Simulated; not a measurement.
The input, for the program:

```yaml
crystal:
  periodic: [false, false, false]
  atoms:
    - {symbol: Al, position_ang: [0.000089, -0.000115, -0.050932]}
    - {symbol: H, position_ang: [1.559162, 0.012743, 0.457166]}
    - {symbol: H, position_ang: [-0.790913, 1.346129, 0.450047]}
    - {symbol: H, position_ang: [-0.770631, -1.355790, 0.456190]}
basis:
  gaussian: {orbitals: aug-cc-pVTZ}
magnetization: {spin_polarized: true, initial_magnetization: 2}
hamiltonian: {xc: {name: PBE}}
correlation: {method: rpa, electrons: outside_noble_gas}
```

```sh
$ dft run in.yaml --threads 2 --pin off --events-out ev --progress --plain --max-ram 24576MiB --backend cuda --devices 0, --max-vram 18GiB
```

The program prints:

```
667 factors; integrals over basis functions are off by at most 1.3e-3 eV
mean field evaluation 1: about -6636.1026 eV, gradient 9.2e0 eV
mean field evaluation 2: about -6636.1021 eV, gradient 9.2e0 eV
mean field evaluation 4: about -6636.5949 eV, gradient 5.9e0 eV
mean field evaluation 8: about -6636.6966 eV, gradient 5.1e0 eV
mean field evaluation 16: about -6637.0177 eV, gradient 1.3e-6 eV
mean field evaluation 32: about -6636.9582 eV, gradient 3.8e-5 eV
mean field evaluation 64: about -6636.9582 eV, gradient 2.1e-2 eV
mean field -6637.01766476 eV, -243.9059004477 hartree, gradient 6.9e-7 eV, S^2 2.004521; 7 other end points of the search recorded, 0 dependent functions left out
5 core orbitals not correlated: weight in the atoms' cores, before any rotation towards them, 1.000 or more for the frozen orbitals, at most 0.000 for the correlated occupied ones
reference -6624.97399198 eV, -243.4633036367 hartree; 4, 2 occupied and 110, 112 virtual orbitals, 667 factors
Error: the energy between an occupied orbital and the lowest state that it is excited into in its spin channel is -0.2547 eV and must be positive: a state without a gap has no random-phase energy
```

The run gave no result to rely on (stopped by an error).

Ran on 2 threads of AMD EPYC 7R13 with a shared H100 80 GB, shared host: 6 s wall, 0.74 GiB peak host memory.
